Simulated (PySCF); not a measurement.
# H2O: NMR shifts at several levels of theory

Aim: compute the NMR shifts of H2O (`O`) at several levels, and see how far they spread and what each costs.

Programs: PySCF 2.14.0, with density-fitted response routines of our own. Each step states its level of theory. These are calculated values for one molecule in the gas phase, unless marked as measured. Atoms count from 0, in the outputs and in this text.

### 1 The molecule as given

3 atoms, charge 0, multiplicity 1; geometry from: GFN2-xTB.

Bonds of the start (Å): O0–H1 0.96, O0–H2 0.96.

### 2 Shielding tensors: mPW1PW91/3-21G

Job settings and geometry (Å):

```
{"job": {"kind": "nmr", "xc": "mPW1PW91", "basis": "3-21G", "pop": false}, "charge": 0, "multiplicity": 1}
O      0.004291     0.378521    -0.002555
H     -0.768585    -0.189524    -0.011120
H      0.775774    -0.191535     0.001121
```

Level: GIAO mPW1PW91/3-21G NMR shielding, non-relativistic, gas phase.

Started as:

```
OMP_NUM_THREADS=1 python probes_run.py task.json out
```

One launch serves the whole session: the jobs run in the order shown.

The program printed:

```text
coarse grid: 2328 points
cycle   1  E = -75.8721565951  dE = -1.752e-02  |g| = 6.353e-01  |ddm| = 1.204e+00
cycle   2  E = -75.8576227321  dE =  1.453e-02  |g| = 7.178e-01  |ddm| = 8.409e-01
cycle   3  E = -75.9431484349  dE = -8.553e-02  |g| = 4.250e-03  |ddm| = 4.443e-01
cycle   4  E = -75.9431532959  dE = -4.861e-06  |g| = 6.130e-04  |ddm| = 5.241e-03
final grid: 21952 points
cycle   5  E = -75.9543913168  dE = -6.144e-06  |g| = 5.934e-04  |ddm| = 4.020e-03
cycle   6  E = -75.9543913445  dE = -2.768e-08  |g| = 5.801e-04  |ddm| = 8.922e-04
cycle   7  E = -75.9543913972  dE = -5.268e-08  |g| = 5.081e-05  |ddm| = 3.305e-04
cycle   8  E = -75.9543913977  dE = -5.541e-10  |g| = 2.015e-06  |ddm| = 5.470e-05
converged SCF energy = -75.9543913977

GIAO shielding tensors (ppm)
atom      isotropic    diamagn.    paramagn.     s11        s22        s33       span
  0 O      331.409     385.598     -54.190    313.192    333.066    347.968     34.776
  1 H       33.008      30.180       2.828     26.531     28.266     44.227     17.696
  2 H       33.007      30.178       2.829     26.531     28.265     44.226     17.695
```

It took 0.1 s on 1 thread, shared host.

Shifts follow as δ = σ(reference) − σ, with reference shieldings (ppm) from runs at the same level and on the same kind of geometry: 1H TMS 33.30, 17O H2O 331.4. The references are single molecules in the gas phase, so shifts against H2O, NH3, PH3, H3PO4 or CFCl3 are not on the usual liquid scales and can be off by tens of ppm. This molecule is itself the reference for 17O, where its shift is zero by definition. Atoms listed in one row are averaged.

```csv
atoms,environment,σ (ppm),δ (ppm)
"H1, H2",hydrogen on an oxygen,33.01,0.29
O0,oxygen bonded to 2 H,331.4,0.0
```

### 3 Shielding tensors: WP04/3-21G

Job settings and geometry (Å):

```
{"job": {"kind": "nmr", "xc": "WP04", "basis": "3-21G", "pop": false}, "charge": 0, "multiplicity": 1}
O      0.004291     0.378521    -0.002555
H     -0.768585    -0.189524    -0.011120
H      0.775774    -0.191535     0.001121
```

With the program's defaults for keys left out, this is: GIAO WP04/3-21G NMR shielding, non-relativistic, gas phase.

The program printed:

```text
coarse grid: 2328 points
cycle   1  E = -77.3629340431  dE =  3.140e-02  |g| = 8.780e-01  |ddm| = 1.241e+00
cycle   2  E = -77.2822140984  dE =  8.072e-02  |g| = 1.098e+00  |ddm| = 1.225e+00
cycle   3  E = -77.4917375625  dE = -2.095e-01  |g| = 1.970e-02  |ddm| = 7.543e-01
cycle   4  E = -77.4918255357  dE = -8.797e-05  |g| = 2.579e-03  |ddm| = 1.888e-02
cycle   5  E = -77.4918266666  dE = -1.131e-06  |g| = 4.669e-05  |ddm| = 1.620e-03
final grid: 21952 points
cycle   6  E = -77.5073427012  dE = -9.738e-06  |g| = 3.528e-03  |ddm| = 5.977e-03
cycle   7  E = -77.5073413423  dE =  1.359e-06  |g| = 4.654e-03  |ddm| = 4.722e-03
cycle   8  E = -77.5073448086  dE = -3.466e-06  |g| = 5.309e-05  |ddm| = 2.547e-03
cycle   9  E = -77.5073448091  dE = -5.312e-10  |g| = 3.017e-06  |ddm| = 3.306e-05
converged SCF energy = -77.5073448091

GIAO shielding tensors (ppm)
atom      isotropic    diamagn.    paramagn.     s11        s22        s33       span
  0 O      319.597     387.956     -68.359    298.628    317.647    342.516     43.889
  1 H       32.955      30.122       2.833     26.641     28.575     43.648     17.007
  2 H       32.954      30.119       2.834     26.640     28.574     43.646     17.006
```

Wall time 0.1 s (1 thread, shared host).

This run: δ O0 0.0, H1 0.52 ppm (means over like atoms).

### 4 NMR shieldings: B97-2/3-21G

Job settings and geometry (Å):

```
{"job": {"kind": "nmr", "xc": "B97-2", "basis": "3-21G", "pop": false}, "charge": 0, "multiplicity": 1}
O      0.004291     0.378521    -0.002555
H     -0.768585    -0.189524    -0.011120
H      0.775774    -0.191535     0.001121
```

With the program's defaults for keys left out, this is: GIAO B97-2/3-21G NMR shielding, non-relativistic, gas phase.

The program printed:

```text
coarse grid: 2328 points
cycle   1  E = -75.8682510557  dE = -1.198e-02  |g| = 6.424e-01  |ddm| = 1.208e+00
cycle   2  E = -75.8487141176  dE =  1.954e-02  |g| = 7.402e-01  |ddm| = 8.732e-01
cycle   3  E = -75.9412341544  dE = -9.252e-02  |g| = 4.247e-03  |ddm| = 4.720e-01
cycle   4  E = -75.9412394491  dE = -5.295e-06  |g| = 7.430e-04  |ddm| = 5.869e-03
final grid: 21952 points
cycle   5  E = -75.9498477485  dE = -4.524e-06  |g| = 1.064e-03  |ddm| = 3.832e-03
cycle   6  E = -75.9498477211  dE =  2.740e-08  |g| = 1.106e-03  |ddm| = 1.081e-03
cycle   7  E = -75.9498479144  dE = -1.933e-07  |g| = 6.639e-05  |ddm| = 6.531e-04
cycle   8  E = -75.9498479152  dE = -7.622e-10  |g| = 2.935e-06  |ddm| = 3.797e-05
converged SCF energy = -75.9498479152

GIAO shielding tensors (ppm)
atom      isotropic    diamagn.    paramagn.     s11        s22        s33       span
  0 O      329.661     385.709     -56.048    311.029    331.331    346.625     35.596
  1 H       33.072      30.220       2.852     26.619     28.390     44.206     17.588
  2 H       33.070      30.218       2.853     26.618     28.389     44.204     17.587
```

Run time: 0.1 s. Hardware: 1 thread, shared host.

In short: δ O0 0.0, H1 0.31 ppm (means over like atoms).

### 5 NMR shieldings: BHandHLYP/3-21G

Job settings and geometry (Å):

```
{"job": {"kind": "nmr", "xc": "BHandHLYP", "basis": "3-21G", "pop": false}, "charge": 0, "multiplicity": 1}
O      0.004291     0.378521    -0.002555
H     -0.768585    -0.189524    -0.011120
H      0.775774    -0.191535     0.001121
```

Method: GIAO BHandHLYP/3-21G NMR shielding, non-relativistic, gas phase.

The program printed:

```text
coarse grid: 2328 points
cycle   1  E = -75.8678794251  dE = -6.430e-02  |g| = 5.688e-01  |ddm| = 1.190e+00
cycle   2  E = -75.8872249296  dE = -1.935e-02  |g| = 5.025e-01  |ddm| = 6.267e-01
cycle   3  E = -75.9262869862  dE = -3.906e-02  |g| = 7.124e-03  |ddm| = 2.721e-01
cycle   4  E = -75.9263060940  dE = -1.911e-05  |g| = 1.611e-03  |ddm| = 7.922e-03
cycle   5  E = -75.9263066808  dE = -5.868e-07  |g| = 7.302e-05  |ddm| = 1.342e-03
final grid: 21952 points
cycle   6  E = -75.9345846233  dE = -3.020e-06  |g| = 1.791e-03  |ddm| = 3.270e-03
cycle   7  E = -75.9345847735  dE = -1.502e-07  |g| = 1.523e-03  |ddm| = 1.704e-03
cycle   8  E = -75.9345851288  dE = -3.553e-07  |g| = 5.372e-05  |ddm| = 8.075e-04
cycle   9  E = -75.9345851295  dE = -6.720e-10  |g| = 2.842e-06  |ddm| = 4.419e-05
converged SCF energy = -75.9345851295

GIAO shielding tensors (ppm)
atom      isotropic    diamagn.    paramagn.     s11        s22        s33       span
  0 O      333.892     385.900     -52.008    316.489    334.615    350.574     34.085
  1 H       32.917      30.124       2.792     26.398     28.067     44.285     17.888
  2 H       32.915      30.122       2.793     26.397     28.066     44.284     17.887
```

Run time: 0.1 s. Hardware: 1 thread, shared host.

Key values: δ O0 0.0, H1 0.59 ppm (means over like atoms).

### 6 Nuclear shieldings: CAM-B3LYP/3-21G

Job settings and geometry (Å):

```
{"job": {"kind": "nmr", "xc": "CAM-B3LYP", "basis": "3-21G", "pop": false}, "charge": 0, "multiplicity": 1}
O      0.004291     0.378521    -0.002555
H     -0.768585    -0.189524    -0.011120
H      0.775774    -0.191535     0.001121
```

With the program's defaults for keys left out, this is: GIAO CAM-B3LYP/3-21G NMR shielding, non-relativistic, gas phase.

The program printed:

```text
coarse grid: 2328 points
cycle   1  E = -75.8598837224  dE = -4.906e-02  |g| = 6.220e-01  |ddm| = 1.192e+00
cycle   2  E = -75.8710448381  dE = -1.116e-02  |g| = 6.070e-01  |ddm| = 7.089e-01
cycle   3  E = -75.9278692559  dE = -5.682e-02  |g| = 6.209e-03  |ddm| = 3.199e-01
cycle   4  E = -75.9278841003  dE = -1.484e-05  |g| = 1.799e-03  |ddm| = 1.030e-02
cycle   5  E = -75.9278847365  dE = -6.361e-07  |g| = 9.166e-05  |ddm| = 1.624e-03
final grid: 21952 points
cycle   6  E = -75.9416468441  dE = -5.241e-06  |g| = 2.691e-03  |ddm| = 4.465e-03
cycle   7  E = -75.9416469389  dE = -9.483e-08  |g| = 2.598e-03  |ddm| = 2.607e-03
cycle   8  E = -75.9416479584  dE = -1.020e-06  |g| = 4.762e-05  |ddm| = 1.333e-03
cycle   9  E = -75.9416479591  dE = -6.924e-10  |g| = 5.250e-06  |ddm| = 6.626e-05
converged SCF energy = -75.9416479591

GIAO shielding tensors (ppm)
atom      isotropic    diamagn.    paramagn.     s11        s22        s33       span
  0 O      332.442     384.964     -52.521    315.880    334.364    347.083     31.203
  1 H       33.014      30.212       2.802     26.553     28.378     44.112     17.558
  2 H       33.013      30.210       2.803     26.553     28.377     44.110     17.557
```

Run time: 0.2 s. Hardware: 1 thread, shared host.

Key values: δ O0 0.0, H1 0.31 ppm (means over like atoms).

### 7 NMR shieldings: wB97X-D/3-21G

Job settings and geometry (Å):

```
{"job": {"kind": "nmr", "xc": "wB97X-D", "basis": "3-21G", "pop": false}, "charge": 0, "multiplicity": 1}
O      0.004291     0.378521    -0.002555
H     -0.768585    -0.189524    -0.011120
H      0.775774    -0.191535     0.001121
```

With the program's defaults for keys left out, this is: GIAO wB97X-D/3-21G NMR shielding, non-relativistic, gas phase.

The program printed:

```text
coarse grid: 2328 points
cycle   1  E = -75.8820663805  dE = -7.726e-02  |g| = 6.101e-01  |ddm| = 1.191e+00
cycle   2  E = -75.9025774121  dE = -2.051e-02  |g| = 5.391e-01  |ddm| = 6.260e-01
cycle   3  E = -75.9467332027  dE = -4.416e-02  |g| = 7.669e-03  |ddm| = 2.669e-01
cycle   4  E = -75.9467574898  dE = -2.429e-05  |g| = 1.270e-03  |ddm| = 1.310e-02
cycle   5  E = -75.9467580755  dE = -5.857e-07  |g| = 1.825e-04  |ddm| = 2.215e-03
final grid: 21952 points
cycle   6  E = -75.9562700251  dE = -1.250e-05  |g| = 2.957e-03  |ddm| = 6.221e-03
cycle   7  E = -75.9562704208  dE = -3.956e-07  |g| = 2.449e-03  |ddm| = 2.769e-03
cycle   8  E = -75.9562713259  dE = -9.052e-07  |g| = 1.292e-04  |ddm| = 1.224e-03
cycle   9  E = -75.9562713293  dE = -3.338e-09  |g| = 6.555e-06  |ddm| = 1.127e-04
cycle  10  E = -75.9562713293  dE = -2.522e-11  |g| = 8.935e-07  |ddm| = 1.428e-05
converged SCF energy = -75.9562713293

GIAO shielding tensors (ppm)
atom      isotropic    diamagn.    paramagn.     s11        s22        s33       span
  0 O      332.494     386.200     -53.706    313.182    332.702    351.598     38.416
  1 H       32.978      30.263       2.715     26.487     28.158     44.289     17.802
  2 H       32.977      30.260       2.717     26.486     28.157     44.288     17.801
```

Wall time 0.2 s (1 thread, shared host).

Key values: δ O0 0.0, H1 0.38 ppm (means over like atoms).

[end of part 1 of 2]
